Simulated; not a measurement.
Input for the program: R-CCSD(T)/aug-cc-pVDZ on CH2O (SMILES C=O).

Input:
```yaml
crystal:
  periodic: [false, false, false]
  atoms:
    - {symbol: C, position_ang: [0.57428485, -0.03367136, -0.12531742]}
    - {symbol: O, position_ang: [0.11132534, 0.85422590, 0.54078770]}
    - {symbol: H, position_ang: [0.63669254, 0.04195598, -1.22500207]}
    - {symbol: H, position_ang: [0.95877273, -0.96557360, 0.32760849]}
basis:
  gaussian:
    orbitals: aug-cc-pVDZ
magnetization: {spin_polarized: false}
correlation: {method: ccsd_t, electrons: outside_noble_gas}
scf: {lower_state_search: off}
```

Give the final energy of this run.

-114.2444 hartree (reference determinant -113.8854, T1 diagnostic 0.016).
